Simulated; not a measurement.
Pulling on the N1–N2 bond in N2 (multiplicity 1 held). Energies count from the point at 1.091 Å.


R- and RO- levels are restricted; in cc, def2 and unpolarised 6-31G sets they are followed outwards from rest. Unrestricted levels (U-) break spin symmetry where that is lower. Active spaces are followed from rest. Levels need not reach the same state.

Cores are frozen in the correlated methods.

Codes used: the program. Values without a source in brackets are computed.

Energies in eV.

```tsv
R (Å)	R-B3LYP/cc-pVTZ	U-B3LYP/cc-pVTZ	U-SCS-MP2/cc-pVTZ	FIC-NEVPT4(SD) on CASSCF(10,8)/cc-pVTZ	FIC-MRCISD on CASSCF(10,8)/cc-pVTZ	FIC-MRCISD+Q on CASSCF(10,8)/cc-pVTZ
0.873	6.44	6.44	6.95	6.92	6.89	6.91
0.982	1.21	1.21	1.47	1.44	1.42	1.43
1.091	0.00	0.00	0.00	0.00	0.00	0.00
1.200	0.71	0.71	1.80	0.49	0.50	0.49
1.309	2.25	2.25	4.26	1.79	1.82	1.80
1.473	4.98	4.91	6.68	4.08	4.14	4.09
1.636	7.58	6.82	8.43	6.09	6.17	6.10
1.909	11.10	8.65	9.85	8.20	8.31	8.22
2.182	13.65	9.42	10.03	9.00	9.10	9.02
2.509	15.73	9.73	10.01	9.25	9.33	9.26
2.945	17.41	9.86	10.00	9.32	9.39	9.33
3.491	18.53	9.91	10.00	9.34	9.41	9.35
4.364	19.30	9.93	10.00	9.35	9.42	9.36
```

Doubts at one or more of the structures used: a restricted determinant that unrestricted orbitals would lower (R-B3LYP/cc-pVTZ); a spin-contaminated determinant (U-B3LYP/cc-pVTZ, U-SCS-MP2/cc-pVTZ).
